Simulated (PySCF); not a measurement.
# singlet CH5Si+ at 6 levels

Wanted: a comparison of 6 runs (MP2/STO-3G, BCCD(T)/STO-3G, CCSDT(Q)/STO-3G, CCSDT/STO-3G, QCISD(T)/STO-3G, CISD/STO-3G) of singlet CH5Si+. 

The calculation is run with PySCF 2.14.0.

4 further runs of the same task are left out: 4 set aside as unsound or not needed.

## (1) The molecule

CH5Si+ has 7 atoms, charge +1, and is taken as a singlet. SMILES of the parent species: `[CH2][SiH3]`. The shape is that of a PBE0-D4/def2-TZVP optimisation. That shape belongs to the parent species and isn't relaxed for this state.

Bond lengths: C1–Si2 1.840 Å, C1–H3 1.085 Å, C1–H4 1.085 Å, Si2–H5 1.492 Å, Si2–H6 1.487 Å, Si2–H7 1.487 Å. Angles: C1–Si2–H5 111.3°, C1–Si2–H6 110.4°, C1–Si2–H7 110.3°, Si2–C1–H3 122.6°, Si2–C1–H4 122.6°, H5–Si2–H6 107.7°, H5–Si2–H7 107.7°, H6–Si2–H7 109.4°, H3–C1–H4 114.8°.

## (2) The energy at MP2/STO-3G (run 1)

The input, input.py:

```python
from pyscf import gto, scf, mp

mol = gto.M(
    atom='''
C   -0.172600  -1.103000   0.047400
Si   0.132300   0.709800  -0.029000
H   -1.139000  -1.522200   0.308500
H    0.588300  -1.834800  -0.203800
H   -0.191200   1.256600  -1.379100
H   -0.719700   1.420100   0.961800
H    1.563100   1.005600   0.248500
''',
    verbose=3,
    spin=0,
    max_memory=1860,
    charge=1,
    basis='sto-3g',
)

mf = scf.RHF(mol)
mf.conv_tol = 1e-10
mf.kernel()
if not mf.converged:
    mf = mf.newton().run(mf.mo_coeff, mf.mo_occ)

pt = mp.MP2(mf, frozen=6).run()
e_final = pt.e_tot
print(f'total energy: {e_final:.8f} hartree')
```

Command:

```
OMP_NUM_THREADS=1 python input.py
```

Standard output:

```text
converged SCF energy = -325.600040931133
E(RMP2) = -325.683677499923  E_corr = -0.08363656878993
E(SCS-RMP2) = -325.695608712725  E_corr = -0.0955677815922297
total energy: -325.68367750 hartree
```

Run time: 0.69 s. Hardware: 1 thread of Intel Xeon 6975P-C (Granite Rapids), shared host; peak memory 0.12 GiB.

## (3) The energy at BCCD(T)/STO-3G (run 2)

The input, input.xyz:

```xyz
7

C     -0.172600    -1.103000     0.047400
Si     0.132300     0.709800    -0.029000
H     -1.139000    -1.522200     0.308500
H      0.588300    -1.834800    -0.203800
H     -0.191200     1.256600    -1.379100
H     -0.719700     1.420100     0.961800
H      1.563100     1.005600     0.248500
```

The input, calc.py:

```python
from pyscf import gto, scf, cc
from pyscf.cc.bccd import bccd_kernel_

mol = gto.Mole()
mol.atom = 'input.xyz'
mol.charge = 1
mol.spin = 0
mol.verbose = 4
mol.basis = 'sto-3g'
mol.max_memory = 1860
mol.build()

myscf = scf.RHF(mol)
myscf.conv_tol = 1e-10
myscf.kernel()
if not myscf.converged:
    myscf = myscf.newton().run(myscf.mo_coeff, myscf.mo_occ)

mycc = cc.CCSD(myscf, frozen=6).run()
mycc = bccd_kernel_(mycc, diis=True)
e_t = mycc.ccsd_t()
energy = mycc.e_tot + e_t
print('Final energy', energy)
```

Command:

```
OMP_NUM_THREADS=1 python calc.py
```

Standard output:

```text
PySCF version 2.14.0

[... 61 lines left out ...]
converged SCF energy = -325.600040931133
[... 12 lines left out ...]
Init t2, MP2 energy = -325.683677499895  E_corr(MP2) -0.0836365687615251
[... 14 lines left out ...]
CCSD converged
[... 27 lines left out ...]
CCSD converged
[... 24 lines left out ...]
CCSD converged
[... 23 lines left out ...]
CCSD converged
[... 19 lines left out ...]
CCSD converged
[... 3 lines left out ...]
Final energy -325.7233358524615
```

It took 0.91 s on 1 thread of Intel Xeon 6975P-C (Granite Rapids), shared host; peak memory 0.1 GiB.

Run 3 isn't shown in full; the table further down has it.

## (4) The energy at CCSDT/STO-3G (run 4)

The input, calc.py:

```python
from pyscf import gto, cc

mol = gto.Mole()
mol.atom = '''
C     -0.172600    -1.103000     0.047400
Si     0.132300     0.709800    -0.029000
H     -1.139000    -1.522200     0.308500
H      0.588300    -1.834800    -0.203800
H     -0.191200     1.256600    -1.379100
H     -0.719700     1.420100     0.961800
H      1.563100     1.005600     0.248500
'''
mol.max_memory = 1860
mol.charge = 1
mol.basis = 'sto-3g'
mol.verbose = 3
mol.build()

mf = mol.RHF()
mf.conv_tol = 1e-10
mf.kernel()
if not mf.converged:
    mf = mf.newton().run(mf.mo_coeff, mf.mo_occ)

mycc = cc.CCSDT(mf, frozen=6)
mycc.kernel()
etot = mycc.e_tot
print('E(%s) = %.9f' % ('CCSDT', etot))
```

Command:

```
OMP_NUM_THREADS=1 python calc.py
```

Standard output:

```text
converged SCF energy = -325.600040931133
_make_eris_incore_RCCSDT

WARN: A large `blksize` is being used, which may cause large memory consumption
      for storing contraction intermediates. If memory is sufficient, consider using
      `pyscf.cc.rccsdt_highm.RCCSDT` instead.

WARN: A large `blksize_oovv` is being used, which may cause large memory consumption
      for storing contraction intermediates. If memory is sufficient, consider using
      `pyscf.cc.rccsdt_highm.RCCSDT` instead.

WARN: A large `blksize_oooo` is being used, which may cause large memory consumption
      for storing contraction intermediates. If memory is sufficient, consider using
      `pyscf.cc.rccsdt_highm.RCCSDT` instead.

RCCSDT converged
E(RCCSDT) = -325.7240909407876   E_corr = -0.1240500096543701
E_corr(same-spin) = -0.0067886799425125
E_corr(oppo-spin) = -0.117261329711858
E(CCSDT) = -325.724090941
```

Run time: 1.6 s. Hardware: 1 thread of Intel Xeon 6975P-C (Granite Rapids), shared host; peak memory 0.12 GiB.

Run 5 isn't shown in full; the table further down has it.

## (5) A single-point energy at CISD/STO-3G (run 6)

input.xyz: that of step 3 with these lines changed.

```diff
@@ -1,3 +1,3 @@
 7
-
+CH5Si
 C     -0.172600    -1.103000     0.047400
```

The input, calc.py:

```python
from pyscf import gto, ci

molecule = gto.Mole()
molecule.atom = 'input.xyz'
molecule.max_memory = 1860
molecule.verbose = 3
molecule.basis = 'sto-3g'
molecule.charge = 1
molecule.spin = 0
molecule.build()

mf = molecule.RHF()
mf.conv_tol = 1e-10
mf.kernel()
if not mf.converged:
    mf = mf.newton().run(mf.mo_coeff, mf.mo_occ)

cisd = ci.CISD(mf, frozen=6)
cisd.kernel()
energy = cisd.e_tot
print(f'total energy: {energy:.8f} hartree')
```

Command:

```
OMP_NUM_THREADS=1 python calc.py
```

Standard output:

```text
converged SCF energy = -325.600040931133
E(RCISD) = -325.7139813714296  E_corr = -0.1139404402964068
total energy: -325.71398137 hartree
```

Wall time 0.81 s (1 thread of Intel Xeon 6975P-C (Granite Rapids), shared host); peak memory 0.12 GiB.

## (6) The series

| run | level | energy (Eh) | HOMO energy (eV) | LUMO energy (eV) | HOMO–LUMO gap (eV) | wall time |
| --- | --- | --- | --- | --- | --- | --- |
| 1 | MP2/STO-3G | -325.683677 | -17.41 | -5.09 | 12.32 | 0.69 s |
| 2 | BCCD(T)/STO-3G | -325.723336 | – | – | – | 0.91 s |
| 3 | CCSDT(Q)/STO-3G | -325.724189 | -17.41 | -5.09 | 12.32 | 1.2 s |
| 4 | CCSDT/STO-3G | -325.724091 | -17.41 | -5.09 | 12.32 | 1.6 s |
| 5 | QCISD(T)/STO-3G | -325.723533 | -17.41 | -5.09 | 12.32 | 0.75 s |
| 6 | CISD/STO-3G | -325.713981 | -17.41 | -5.09 | 12.32 | 0.81 s |

## (7) Summary of results

```
                                          quantity          value
                               run 6: total energy  -325.71398 Eh
        run 6: HOMO energy (Hartree–Fock orbitals)      -17.41 eV
        run 6: LUMO energy (Hartree–Fock orbitals)       -5.09 eV
      run 6: HOMO–LUMO gap (Hartree–Fock orbitals)       12.32 eV
run 6: correlation energy (6 core orbitals frozen)     -113.9 mEh
```

What this shows: In runs 1, 2, 3, 4, 5, 6 the basis is minimal, so the values are rough. All runs together took 6 s, the longest 1.6 s.
